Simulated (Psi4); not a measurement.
# CAM-B3LYP/6-31G (sweep point 3) run of LiF (SMILES [Li][F])

What is the vertical singlet–triplet gap of LiF at CAM-B3LYP/6-31G (sweep point 3)? 

The results are computed with Psi4 1.11.

## 1. Starting point

LiF has 2 atoms, charge 0, and is taken as a singlet. As SMILES, `[Li][F]`. The shape is that of a PBE0-D4/def2-TZVP optimisation.

Bond lengths: Li1–F2 1.560 Å.

## 2. A single-point energy at CAM-B3LYP/6-31G (sweep point 3)

File calc.inp:

```
memory 1.6 GB

molecule geom {
  0 1
  Li    -1.25559073     0.41265949    -0.65186103
  F      1.25559073    -0.41265949     0.65186103
  units au
  symmetry c1
}

set globals {
  basis                6-31G
  reference            rks
  puream               true
  scf_type             pk
  dft_radial_points    99
  dft_spherical_points 590
}

e, wfn = energy("cam-b3lyp", return_wfn=True)
```

Launch:

```bash
$ psi4 -i calc.inp -o calc.out -n 1
```

calc.out:

```text
[...]
  Running in c1 symmetry.
[...]
  Nuclear repulsion =    9.160769995074576
[...]
  Multiplicity = 1
[...]
  Nalpha       = 6
  Nbeta        = 6
[...]
    Number of basis functions: 18
[...]
   @RKS iter   1:  -107.22207688747407   -4.24226e-01   3.39215e-02 ADIIS/DIIS
[...]
   @RKS iter   7:  -107.36085273453736   -1.55632e-08   6.50436e-07 DIIS
[...]
    Orbital Energies [Eh]
    ---------------------
    Doubly Occupied:
       1A    -24.594021     2A     -2.072215     3A     -1.060543
       4A     -0.341981     5A     -0.327628     6A     -0.327628
[...]
  @RKS Final Energy:  -107.36085273453736
   => Energetics <=
    Nuclear Repulsion Energy =              9.1607699950745758
    One-Electron Energy =                -169.3032037771514524
    Two-Electron Energy =                  61.9568649031612821
    DFT Exchange-Correlation Energy =      -9.1752838556217906
    Empirical Dispersion Energy =           0.0000000000000000
    VV10 Nonlocal Energy =                  0.0000000000000000
    Total Energy =                       -107.3608527345373602
[...]
 Multipole Moments:
 ------------------------------------------------------------------------------------
     Multipole            Electronic (a.u.)      Nuclear  (a.u.)        Total (a.u.)
 ------------------------------------------------------------------------------------
 L = 1.  Multiply by 2.5417464519 to convert [e a0] to [Debye]
 Dipole X            :         -0.0000000            0.0000000           -0.0000000
 Dipole Y            :          0.0000000            0.0000000            0.0000000
 Dipole Z            :         -2.9907006            0.6966421           -2.2940585
 Magnitude           :                                                    2.2940585
[...]
```

It took 4.2 s on 1 thread of Intel Xeon at 2.70GHz, shared host; peak memory 0.25 GiB.

## 3. The triplet, same level

File calc.dat:

```
memory 1600 mb

molecule {
  0 3
  Li    -1.25559073     0.41265949    -0.65186103
  F      1.25559073    -0.41265949     0.65186103
  units au
  symmetry c1
}

set basis 6-31G
set reference uks
set puream true
set scf_type pk
set dft_radial_points 99
set dft_spherical_points 590
set maxiter 100

energy_value, wavefunction = energy('cam-b3lyp', return_wfn=True)
print_variables()
```

Launch:

```bash
$ psi4 -i calc.dat -o calc.out -n 1
```

calc.out:

```text
[...]
  Running in c1 symmetry.
[...]
  Nuclear repulsion =    9.160769995074576
[...]
  Multiplicity = 3
[...]
  Nalpha       = 7
  Nbeta        = 5
[...]
    Number of basis functions: 18
[...]
   @UKS iter   1:  -107.13557137687170   -3.37721e-01   2.46689e-03 ADIIS/DIIS
[...]
   @UKS iter   7:  -107.13789983276885   -1.91007e-08   1.87688e-07 DIIS
[...]
   @S^2 Observed:                2.000594048E+00
[...]
    Orbital Energies [Eh]
    ---------------------
    Alpha Occupied:
       1A    -24.986832     2A     -2.097637     3A     -1.426057
       4A     -0.742198     5A     -0.669467     6A     -0.654401
       7A     -0.153883
    Alpha Virtual:
       8A      0.011704     9A      0.015622    10A      0.030771
      11A      0.151289    12A      0.154756    13A      0.164029
      14A      0.245818    15A      1.101034    16A      1.155898
      17A      1.189438    18A      1.643817
    Beta Occupied:
[...]
  @UKS Final Energy:  -107.13789983276885
   => Energetics <=
    Nuclear Repulsion Energy =              9.1607699950745758
    One-Electron Energy =                -166.0429116498665678
    Two-Electron Energy =                  58.7598139834303126
    DFT Exchange-Correlation Energy =      -9.0155721614071780
    Empirical Dispersion Energy =           0.0000000000000000
    VV10 Nonlocal Energy =                  0.0000000000000000
    Total Energy =                       -107.1378998327688379
[...]
 Multipole Moments:
 ------------------------------------------------------------------------------------
     Multipole            Electronic (a.u.)      Nuclear  (a.u.)        Total (a.u.)
 ------------------------------------------------------------------------------------
 L = 1.  Multiply by 2.5417464519 to convert [e a0] to [Debye]
 Dipole X            :         -0.0000000            0.0000000           -0.0000000
 Dipole Y            :          0.0000000            0.0000000            0.0000000
 Dipole Z            :          0.3720574            0.6966421            1.0686995
 Magnitude           :                                                    1.0686995
[...]
```

Run time: 5.7 s. Hardware: 1 thread of Intel Xeon at 2.70GHz, shared host; peak memory 0.25 GiB.

## 4. Results

At CAM-B3LYP/6-31G (sweep point 3):

| quantity | value |
| --- | --- |
| singlet: total energy | -107.36085 Eh |
| singlet: dipole moment | 5.83 D |
| singlet: HOMO energy | -8.92 eV |
| singlet: LUMO energy | -0.81 eV |
| singlet: HOMO–LUMO gap | 8.10 eV |
| triplet: total energy | -107.13790 Eh |
| triplet: dipole moment | 2.72 D |
| triplet: HOMO energy (highest over α and β) | -4.19 eV |
| triplet: ⟨S²⟩ | 2.001 |
| vertical energy of the triplet above the singlet | 6.067 eV |

**Reading.** At this shape the triplet lies 6.07 eV (140 kcal/mol) above the singlet.
